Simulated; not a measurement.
in.yaml

```yaml
crystal:
  periodic: [false, false, false]
  atoms:
    - {symbol: In, position_ang: [0.000000, -0.045133, 0.001328]}
    - {symbol: H, position_ang: [0.000000, 5.603984, -0.164381]}
    - {symbol: H, position_ang: [0.000000, -0.346584, -3.995076]}
    - {symbol: H, position_ang: [0.000000, -0.116103, 4.008157]}
basis:
  gaussian: {orbitals: def2-SVP}
total_charge: 1
magnetization: {spin_polarized: false, initial_magnetization: 1}
correlation: {active_space: {ras: {orbitals: [2, 1, 29], electrons: 2, max_holes: 2, max_particles: 2}, fixed_orbitals: true}}
```

```sh
$ dft run in.yaml --threads 1 --pin off --events-out ev --progress --plain --max-ram 2393MiB
```

Task: One thing in this input was set wrong on purpose, beside settings that are merely unusual. What is the gravest fault, and what does the program do?

Result: Electron count of the space is wrong. How the run ends: stopped by an error.
```
492 factors; integrals over basis functions are off by at most 5.3e-4 eV
mean field evaluation 1: about -5172.0643 eV, gradient 6.8e0 eV
mean field evaluation 2: about -5172.0669 eV, gradient 6.8e0 eV
mean field evaluation 4: about -5168.1488 eV, gradient 1.7e1 eV
mean field evaluation 8: about -5176.8859 eV, gradient 3.8e0 eV
mean field evaluation 16: about -5177.0207 eV, gradient 6.7e0 eV
mean field evaluation 32: about -5177.6066 eV, gradient 8.9e-2 eV
mean field evaluation 64: about -5177.1067 eV, gradient 1.3e0 eV
mean field -5177.60676411 eV, -190.2735390731 hartree, gradient 1.4e-6 eV, S^2 0.750000; 5 other end points of the search recorded, 0 dependent functions left out
reference -5177.60676411 eV, -190.2735390731 hartree; 12, 11 occupied and 29, 30 virtual orbitals, 492 factors
Error: 2 electrons in 32 orbitals form no window around the highest filled level of the reference
```

The run behind this (4 atoms in its input) lasted 3.8 s of wall time on one thread of Intel Xeon at 2.5 GHz. The host was shared, and the program was a development build.
